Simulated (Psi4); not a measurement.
# [SF3]+ (SMILES F[S+](F)F) at CCSD(T)/6-311+G(d,p), part 2 of 2

Psi4 1.11. Earlier steps stand in the parts before.

**3. Doublet [SF3]2+ at the same level**

job.py reads:

```python
import psi4

psi4.set_memory('1600 MB')
psi4.set_num_threads(1)
psi4.core.set_output_file('output.dat', False)

mol = psi4.geometry("""
2 2
F      1.17733717     0.36099438     2.20674658
S      0.81781677    -0.11066236    -0.57020596
F     -1.03069442    -2.26287145    -0.45088865
F     -0.96445952     2.01253943    -1.18565197
units bohr
symmetry c1
""")

psi4.set_options({
    'basis': '6-311+G**',
    'reference': 'uhf',
    'puream': True,
    'e_convergence': 1e-09,
    'd_convergence': 1e-08,
    'scf_type': 'pk',
    'num_frozen_docc': 8,
    'maxiter': 100,
})

E, wfn = psi4.energy("ccsd(t)", molecule=mol, return_wfn=True)
print('E =', round(E, 9))
```

The run is started by

```
$ python job.py
```

output.dat:

```text
=> Loading Basis Set <=

    Name: 6-311+G**
    Role: ORBITAL
    Keyword: BASIS

         ---------------------------------------------------------
                                   SCF
                              UHF Reference
                        1 Threads,   1525 MiB Core
         ---------------------------------------------------------

  ==> Geometry <==

    Molecular point group: c1
    Full point group: C1

    Geometry (in Bohr), charge = 2, multiplicity = 2:

       Center              X                  Y                   Z               Mass
    ------------   -----------------  -----------------  -----------------  -----------------
         F            1.058078907981     0.377131736445     2.289896955826    18.998403162730
         S            0.698558507981    -0.094525003555    -0.487055584174    31.972071174400
         F           -1.149952682019    -2.246734093555    -0.367738274174    18.998403162730
         F           -1.083717782019     2.028676786445    -1.102501594174    18.998403162730

  Running in c1 symmetry.

  Rotational constants: A =      0.27942  B =      0.27942  C =      0.16834 [cm^-1]
  Rotational constants: A =   8376.87814  B =   8376.74924  C =   5046.64911 [MHz]
  Nuclear repulsion =  208.144192277426129

  Charge       = 2
  Multiplicity = 2
  Electrons    = 41
  Nalpha       = 21
  Nbeta        = 20

  ==> Algorithm <==

  SCF Algorithm Type is PK.
  DIIS enabled.
  MOM disabled.
  Fractional occupation disabled.
  Guess Type is SAD.
  Energy threshold   = 1.00e-09
  Density threshold  = 1.00e-08
  Integral threshold = 1.00e-12

  ==> Primary Basis <==

  Basis Set: 6-311+G**
    Blend: 6-311+G**
    Number of shells: 44
    Number of basis functions: 96
    Number of Cartesian functions: 100
    Spherical Harmonics?: true
    Max angular momentum: 2

  ==> Integral Setup <==

  Using in-core PK algorithm.
   Calculation information:
      Number of atoms:                   4
      Number of AO shells:              44
      Number of primitives:             82
      Number of atomic orbitals:       100
      Number of basis functions:        96

      Integral cutoff                 1.00e-12
      Number of threads:                 1

  Performing in-core PK
  Using 21682992 doubles for integral storage.
  We computed 431283 shell quartets total.
  Whereas there are 490545 unique shell quartets.

  ==> DiskJK: Disk-Based J/K Matrices <==

    J tasked:                  Yes
    K tasked:                  Yes
    wK tasked:                  No
    Memory [MiB]:             1144
    Schwarz Cutoff:          1E-12

  Minimum eigenvalue in the overlap matrix is 3.0220887837E-03.
  Reciprocal condition number of the overlap matrix is 4.6947405912E-04.
    Using symmetric orthogonalization.

  ==> Pre-Iterations <==

  SCF Guess: Superposition of Atomic Densities via on-the-fly atomic UHF (no occupation information).

   -------------------------
    Irrep   Nso     Nmo
   -------------------------
     A         96      96
   -------------------------
    Total      96      96
   -------------------------

  ==> Iterations <==

                        Total Energy        Delta E     RMS |[F,P]|

   @UHF iter SAD:  -696.07640179255179   -6.96076e+02   0.00000e+00
   @UHF iter   1:  -694.38526332787683    1.69114e+00   7.99749e-03 DIIS/ADIIS
   @UHF iter   2:  -694.60728388935581   -2.22021e-01   4.64317e-03 DIIS/ADIIS
   @UHF iter   3:  -694.66732717181367   -6.00433e-02   1.24273e-03 DIIS/ADIIS
   @UHF iter   4:  -694.67285658686694   -5.52942e-03   3.52075e-04 DIIS/ADIIS
   @UHF iter   5:  -694.67429443682329   -1.43785e-03   1.51178e-04 DIIS/ADIIS
   @UHF iter   6:  -694.67468186445558   -3.87428e-04   7.17577e-05 DIIS
   @UHF iter   7:  -694.67478195615115   -1.00092e-04   3.65012e-05 DIIS
   @UHF iter   8:  -694.67481944877477   -3.74926e-05   1.28581e-05 DIIS
   @UHF iter   9:  -694.67482410725438   -4.65848e-06   4.33438e-06 DIIS
   @UHF iter  10:  -694.67482456264042   -4.55386e-07   1.56341e-06 DIIS
   @UHF iter  11:  -694.67482461539998   -5.27596e-08   5.22837e-07 DIIS
   @UHF iter  12:  -694.67482462022565   -4.82567e-09   2.74644e-07 DIIS
   @UHF iter  13:  -694.67482462108762   -8.61974e-10   1.32885e-07 DIIS
   @UHF iter  14:  -694.67482462132489   -2.37264e-10   2.66419e-08 DIIS
   @UHF iter  15:  -694.67482462133432   -9.43601e-12   1.00223e-08 DIIS
   @UHF iter  16:  -694.67482462133546   -1.13687e-12   3.88514e-09 DIIS
  Energy and wave function converged.

  ==> Post-Iterations <==

   @Spin Contamination Metric:   4.143231811E-02
   @S^2 Expected:                7.500000000E-01
   @S^2 Observed:                7.914323181E-01
   @S   Expected:                5.000000000E-01
   @S   Observed:                5.000000000E-01

    Orbital Energies [Eh]
    ---------------------

    Alpha Occupied:

       1A    -93.007001     2A    -27.044965     3A    -27.044965
       4A    -27.044936     5A     -9.975548     6A     -7.666325
       7A     -7.652873     8A     -7.652873     9A     -2.430768
      10A     -2.337741    11A     -2.337741    12A     -1.708844
      13A     -1.490545    14A     -1.490543    15A     -1.484920
      16A     -1.393260    17A     -1.393259    18A     -1.330937
      19A     -1.330937    20A     -1.317380    21A     -1.277090

    Alpha Virtual:

      22A     -0.525705    23A     -0.525704    24A     -0.355129
      25A     -0.301800    26A     -0.228590    27A     -0.227461
      28A     -0.227460    29A     -0.127607    30A     -0.117764
[... 21 lines of this table left out ...]
      94A     68.022662    95A     68.041575    96A    191.589886

    Beta Occupied:

[... 17 lines left out ...]
    Final Occupation by Irrep:
[... 6 lines left out ...]
  @UHF Final Energy:  -694.67482462133546
[... 3 lines left out ...]
    Nuclear Repulsion Energy =            208.1441922774261286
    One-Electron Energy =               -1350.6818160512143550
    Two-Electron Energy =                 447.8627991524527943
    Total Energy =                       -694.6748246213354605
[... 23 lines left out ...]
 Dipole X            :          0.6175714            0.5966121            1.2141836
 Dipole Y            :         -0.0835643           -0.0807302           -0.1642945
 Dipole Z            :         -0.4305951           -0.4159756           -0.8465707
[... 20 lines left out ...]
 OEINTS: Overlap, kinetic, potential, dipole, and quadrupole integrals
[... 85 lines left out ...]
	Frozen core energy     =   -743.87197645729532
[... 7 lines left out ...]
	Size of irrep 0 of <Ab|Cd> integrals:     32.490 (MW) /    259.920 (MB)
	Total:                                    32.490 (MW) /    259.920 (MB)

	Size of irrep 0 of <IA|BC> integrals:      5.484 (MW) /     43.875 (MB)
	Total:                                     5.484 (MW) /     43.875 (MB)

	Size of irrep 0 of <ia|bc> integrals:      5.268 (MW) /     42.142 (MB)
	Total:                                     5.268 (MW) /     42.142 (MB)

	Size of irrep 0 of <Ia|Bc> integrals:      5.632 (MW) /     45.053 (MB)
	Total:                                     5.632 (MW) /     45.053 (MB)

	Size of irrep 0 of <iA|bC> integrals:      5.130 (MW) /     41.040 (MB)
	Total:                                     5.130 (MW) /     41.040 (MB)

	Size of irrep 0 of tIjAb amplitudes:       0.889 (MW) /      7.114 (MB)
	Total:                                     0.889 (MW) /      7.114 (MB)

	Nuclear Rep. energy          =    208.14419227742613
	SCF energy                   =   -694.67482462133546
	One-electron energy          =   -277.03738534545869
	Two-electron (AA) energy     =     28.08556656644330
	Two-electron (BB) energy     =     23.92803371756393
	Two-electron (AB) energy     =     66.07674461998727
	Two-electron energy          =    118.09034490399451
	Reference energy             =   -694.67482462133341

	total time  =          9 seconds =       0.15 minutes
            **************************
            *                        *
            *        CCENERGY        *
            *                        *
            **************************

    Nuclear Rep. energy (wfn)     =  208.144192277426129
    SCF energy          (wfn)     = -694.674824621335461
    Reference energy    (file100) = -694.674824621333414

    Input parameters:
    -----------------
    Wave function   =     CCSD_T
    Reference wfn   =     UHF
    Brueckner       =     No
    Memory (Mbytes) =     1600.0
    Maxiter         =    100
    R_Convergence   =     1.0e-07
    E_Convergence   =     1.0e-09
    Restart         =     Yes
    DIIS            =     Yes
    AO Basis        =     NONE
    ABCD            =     NEW
    Cache Level     =     2
    Cache Type      =     LRU
    Print Level     =     1
    Num. of threads =     1
    # Amps to Print =     10
    Print MP2 Amps? =     No
    Analyze T2 Amps =     No
    Print Pair Ener =     No
    Local CC        =     No
    SCS-MP2         =     False
    SCSN-MP2        =     False
    SCS-CCSD        =     False

MP2 correlation energy -0.7549446598792944
                Solving CC Amplitude Equations
                ------------------------------
  Iter             Energy              RMS        T1Diag      D1Diag    New D1Diag    D2Diag
  ----     ---------------------    ---------   ----------  ----------  ----------   --------
     0        -0.754944659879294    0.000e+00    0.000000    0.000000    0.000000    0.000000
     1        -0.724635090798512    1.467e-01    0.025548    0.000000    0.000000    0.000000
     2        -0.750875005829766    5.148e-02    0.024569    0.000000    0.000000    0.000000
[... 17 lines of this table left out ...]
    20        -0.758128530313326    7.616e-09    0.036654    0.000000    0.000000    0.000000

    Iterations converged.

    Largest TIA Amplitudes:
              4   1         0.0467274455
              5   0         0.0467268891
             10   0        -0.0428371108
              9   1        -0.0428367490
             12   2        -0.0222847917
              3   2         0.0185826103
              9   0        -0.0185279579
             10   1         0.0185274624
              6   2         0.0163830609
              6   7         0.0144763199

    Largest Tia Amplitudes:
              6   0         0.1075136505
              8   2        -0.0465179911
              7   1        -0.0465177159
              6   3        -0.0338133542
              5   1         0.0137122357
              4   2         0.0137113775
              6   4        -0.0126015787
              6   7         0.0125611798
              0   0         0.0113138923
              8  27        -0.0105010963

    Largest TIJAB Amplitudes:
     12  11   1   0         0.0190066607
     12   9   2   1         0.0135950359
     12  10   2   0         0.0135949584
     12   5  24   0        -0.0109711716
     12   4  24   1        -0.0109707391
      5   4   1   0         0.0092928695
      8   7   1   0        -0.0082176400
     11   9   2   0        -0.0079672734
     11  10   2   1         0.0079672150
      6   5   2   0        -0.0074275788

    Largest Tijab Amplitudes:
     11   8   3   0         0.0243489817
     10   7   3   0         0.0243482061
      6   5   1   0         0.0155818807
      6   4   2   0         0.0155818069
     10   5   3   0         0.0153760653
     11   4   3   0         0.0153759324
     11   9   1   0        -0.0151161227
     10   9   2   0         0.0151156084
      8   7   2   1         0.0128435170
     11   6   2   0        -0.0120266905

    Largest TIjAb Amplitudes:
     12   6  24   0        -0.0309924761
      5   6   0   0        -0.0278697362
      4   6   1   0        -0.0278695262
      5   5   0   1        -0.0247079857
      4   4   1   2        -0.0247075665
     12  11   1   0        -0.0232502669
     12  10   0   0        -0.0232491350
     12   6   2   0        -0.0212800170
      4   3   1   0        -0.0200598594
      5   3   0   0        -0.0200598298

    SCF energy       (wfn)                    = -694.674824621335461
    Reference energy (file100)                = -694.674824621333414

    Opposite-spin MP2 correlation energy      =   -0.544815366369065
    Same-spin MP2 correlation energy          =   -0.210129293510229
    Singles MP2 correlation energy            =   -0.000000000000000
    MP2 correlation energy                    =   -0.754944659879294
      * MP2 total energy                      = -695.429769281212657

    Opposite-spin CCSD correlation energy     =   -0.572608424908398
    Same-spin CCSD correlation energy         =   -0.185520105404928
    Singles CCSD correlation energy           =    0.000000000000000
    CCSD correlation energy                   =   -0.758128530313326
      * CCSD total energy                     = -695.432953151646757

            **************************
            *                        *
            *        CCTRIPLES       *
            *                        *
            **************************

    Wave function   =    CCSD_T
    Reference wfn   =      UHF

    Nuclear Rep. energy (wfn)                =  208.144192277426129
    SCF energy          (wfn)                = -694.674824621335461
    Reference energy    (file100)            = -694.674824621333414
    CCSD energy         (file100)            =   -0.758128530313326
    Total CCSD energy   (file100)            = -695.432953151646757

    Number of ijk index combinations:
    Spin Case AAA:                                 286
    Spin Case BBB:                                 220
    Spin Case AAB:                                 936
    Spin Case ABB:                                 858
    AAA (T) energy                             =   -0.000616490090671
    BBB (T) energy                             =   -0.001027958917728
    AAB (T) energy                             =   -0.012964667745824
    ABB (T) energy                             =   -0.014084232693178
    (T) energy                                   =   -0.028693349447401
      * CCSD(T) total energy                     = -695.461646501094151
```

On the terminal:

```text
E = -695.461646501
```

Run time: 2.1 min. Hardware: 1 thread of Intel Xeon 6975P-C (Granite Rapids), shared host; peak memory 0.72 GiB.

**4. Results**

This closing draws on all 2 parts.

Level: CCSD(T)/6-311+G**, 8 core orbitals frozen.

| quantity | value |
| --- | --- |
| singlet [SF3]+: total energy | -696.27952 Eh |
| singlet [SF3]+: HOMO energy (Hartree–Fock orbitals) | -23.57 eV |
| singlet [SF3]+: LUMO energy (Hartree–Fock orbitals) | -5.04 eV |
| singlet [SF3]+: HOMO–LUMO gap (Hartree–Fock orbitals) | 18.53 eV |
| singlet [SF3]+: correlation energy (8 core orbitals frozen) | -784.9 mEh |
| singlet [SF3]+: (T) correction | -23.40 mEh |
| singlet [SF3]+: T1 diagnostic | 0.017 |
| doublet [SF3]2+: total energy | -695.46165 Eh |
| doublet [SF3]2+: HOMO energy (Hartree–Fock orbitals) (highest over α and β) | -34.75 eV |
| doublet [SF3]2+: LUMO energy (Hartree–Fock orbitals) (lowest over α and β) | -21.05 eV |
| doublet [SF3]2+: correlation energy (8 core orbitals frozen) | -786.8 mEh |
| doublet [SF3]2+: (T) correction | -28.69 mEh |
| doublet [SF3]2+: ⟨S²⟩ of the reference determinant | 0.791 |
| doublet [SF3]2+: T1 diagnostic | 0.037 |
| vertical ionisation energy (to the doublet dication) | 22.256 eV |

Removing an electron at fixed nuclei costs 22.26 eV (513 kcal/mol). The triples (singlet [SF3]+) make up 3.0 % of the correlation energy. The triples (doublet [SF3]2+) make up 3.6 % of the correlation energy.
